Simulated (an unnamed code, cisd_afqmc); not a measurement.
Reaction: CH5N (methanamine, SMILES CN) → CH4N (SMILES [NH]C, doublet) + H (doublet) (the H-N bond breaks)
Each species at its own B3LYP-D3(BJ)/def2-TZVP minimum (unnamed code).

Wanted: bond dissociation energy (enthalpy at 298 K, B3LYP-D3(BJ) rigid-rotor harmonic-oscillator terms), in kcal/mol. UHF or UKS for unpaired electrons; spin-orbit terms are left out. Correlated methods leave the cores frozen. Rows without X2C or -DK are non-relativistic. AFQMC is phaseless with a CISD trial state; ± is one standard error, without the phaseless bias. Outlying blocks are dropped, and bars are widened where a walk drifts. Over all cases where full CI ran beside it in this data, AFQMC minus full CI had a median of +0.1 mEh and passed +0.4 mEh in a tenth of the cases. CBS(X,Y): correlation extrapolated as X^-3, Hartree-Fock from the larger set (Q,5: extrapolated as (X+1)exp(-9√X)). A bracket is a step between two methods taken in the basis named. Functionals run without relativity, which enters their misses. 'core' is core correlation in cc-pwCVTZ, 'X2C' scalar relativity in cc-pVTZ-DK, both at CCSD(T). For partners of very few electrons the exact lower level stands in for a higher one.

```csv
level,program,bond dissociation energy (kcal/mol)
HF/cc-pVDZ,unnamed code,67.6
wB97X-V/def2-TZVPD,unnamed code,…
MP2/cc-pVDZ,unnamed code,93.9
"MP2/CBS(cc-pVQZ,cc-pV5Z)",unnamed code,102.7
CCSDT(Q)/cc-pVDZ,unnamed code,…
AFQMC/CISD/cc-pVDZ,cisd_afqmc,92.6 ± 0.3
"CCSD(T)/CBS(cc-pVQZ,cc-pV5Z) + [AFQMC/CISD - CCSD(T)]/cc-pVDZ + core + X2C",unnamed code + cisd_afqmc,100.1 ± 0.3
"CCSD(T)/CBS(cc-pVQZ,cc-pV5Z) + [CCSDT(Q) - CCSD(T)]/cc-pVDZ + core + X2C",unnamed code,…
```

**Question.** What belongs in the gaps?

**Answer.** 
- wB97X-V/def2-TZVPD, bond dissociation energy (kcal/mol): 97.2
- CCSDT(Q)/cc-pVDZ, bond dissociation energy (kcal/mol): 92.2
- CCSD(T)/CBS(cc-pVQZ,cc-pV5Z) + [CCSDT(Q) - CCSD(T)]/cc-pVDZ + core + X2C, bond dissociation energy (kcal/mol): 99.8
